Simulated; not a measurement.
**Molecular dynamics, step by step**

C2H2O2S (SMILES C=O.O=C=S), closed shell, r2SCAN-D4/def2-SVP. Settings (timestep in fs, temperature in K; T counts 15 degrees of freedom):

```yaml
hamiltonian: {xc: r2scan, dispersion: d4}
md: {n_steps: 80, timestep: 0.25, temperature: 1500, ensemble: nve, seed: 38, initial_velocities: maxwell_boltzmann}
```

Start (the SMILES describes the start alone):

C1  (0.076, -0.055, -1.597)
O2  (0.934, -0.229, -0.781)
H3  (-0.965, 0.188, -1.306)
H4  (0.279, -0.126, -2.683)
O5  (1.107, -0.195, 2.448)
C6  (0.025, 0.044, 2.144)
S7  (-1.456, 0.372, 1.774)
(Å)

| step | time (fs) | potential energy less the start (meV) | kinetic energy (meV) | T (K) |
| --- | --- | --- | --- | --- |
| 0 | 0.00 | 0.0 | 969.5 | 1500 |
| 5 | 1.25 | 112.3 | 857.4 | 1327 |
| 10 | 2.50 | 318.5 | 651.5 | 1008 |
| 15 | 3.75 | 534.8 | 435.3 | 674 |
| 20 | 5.00 | 688.1 | 282.2 | 437 |
| 25 | 6.25 | 707.6 | 262.7 | 406 |
| 30 | 7.50 | 572.4 | 397.9 | 616 |
| 35 | 8.75 | 340.6 | 629.3 | 974 |
| 40 | 10.00 | 131.4 | 838.2 | 1297 |
| 45 | 11.25 | 60.6 | 908.9 | 1406 |
| 50 | 12.50 | 168.8 | 800.8 | 1239 |
| 55 | 13.75 | 384.9 | 585.1 | 905 |
| 60 | 15.00 | 575.5 | 394.8 | 611 |
| 65 | 16.25 | 649.6 | 320.6 | 496 |
| 70 | 17.50 | 602.9 | 367.2 | 568 |
| 75 | 18.75 | 493.4 | 476.6 | 737 |
| 80 | 20.00 | 394.6 | 575.3 | 890 |

Step 5, positions (Å) and forces (eV/Å):

```json
{"atom": "C1", "x": "0.061", "y": "-0.059", "z": "-1.599", "Fx": "1.798", "Fy": "-0.227", "Fz": "1.063"}
{"atom": "O2", "x": "0.944", "y": "-0.223", "z": "-0.788", "Fx": "-0.285", "Fy": "0.036", "Fz": "0.507"}
{"atom": "H3", "x": "-0.945", "y": "0.224", "z": "-1.271", "Fx": "-0.818", "Fy": "0.137", "Fz": "-0.250"}
{"atom": "H4", "x": "0.378", "y": "-0.190", "z": "-2.633", "Fx": "-0.723", "Fy": "0.061", "Fz": "-1.225"}
{"atom": "O5", "x": "1.103", "y": "-0.200", "z": "2.448", "Fx": "1.392", "Fy": "-0.275", "Fz": "0.357"}
{"atom": "C6", "x": "0.026", "y": "0.049", "z": "2.136", "Fx": "-0.821", "Fy": "0.115", "Fz": "-0.261"}
{"atom": "S7", "x": "-1.457", "y": "0.372", "z": "1.779", "Fx": "-0.542", "Fy": "0.153", "Fz": "-0.190"}
```

Step 45, positions (Å) and forces (eV/Å):

| atom | x | y | z | Fx | Fy | Fz |
| --- | --- | --- | --- | --- | --- | --- |
| C1 | 0.078 | -0.111 | -1.579 | -0.457 | 0.208 | -1.304 |
| O2 | 0.990 | -0.166 | -0.818 | 0.622 | -0.056 | 1.070 |
| H3 | -0.900 | 0.392 | -1.378 | -0.117 | -0.021 | 0.350 |
| H4 | 0.171 | -0.510 | -2.624 | -0.086 | -0.133 | -0.032 |
| O5 | 1.092 | -0.237 | 2.446 | 0.058 | 0.326 | -0.436 |
| C6 | 0.033 | 0.080 | 2.081 | 0.195 | -0.612 | 0.741 |
| S7 | -1.479 | 0.375 | 1.811 | -0.215 | 0.288 | -0.388 |

Step 60, positions (Å) and forces (eV/Å):

| atom | x | y | z | Fx | Fy | Fz |
| --- | --- | --- | --- | --- | --- | --- |
| C1 | 0.109 | -0.132 | -1.582 | -3.407 | 0.157 | -2.740 |
| O2 | 1.003 | -0.143 | -0.815 | 1.461 | -0.532 | 0.443 |
| H3 | -0.856 | 0.398 | -1.476 | -0.333 | 0.912 | 1.409 |
| H4 | -0.173 | -0.585 | -2.644 | 2.249 | -0.542 | 0.955 |
| O5 | 1.090 | -0.247 | 2.441 | 0.703 | 0.167 | -0.295 |
| C6 | 0.044 | 0.081 | 2.073 | -1.325 | -0.301 | 0.513 |
| S7 | -1.491 | 0.378 | 1.820 | 0.653 | 0.139 | -0.285 |

Last step (80):

```
7
angstrom
C 0.0977 -0.1527 -1.6186
O 1.0327 -0.1193 -0.8104
H -0.8093 0.5413 -1.3764
H -0.2053 -0.7851 -2.4961
O 1.0958 -0.2578 2.4294
C 0.0369 0.0748 2.0716
S -1.5022 0.3839 1.8301
```

Hardware: 4 CPU threads of an Intel Xeon Platinum 8259CL, shared host. Wall time about 80 s.
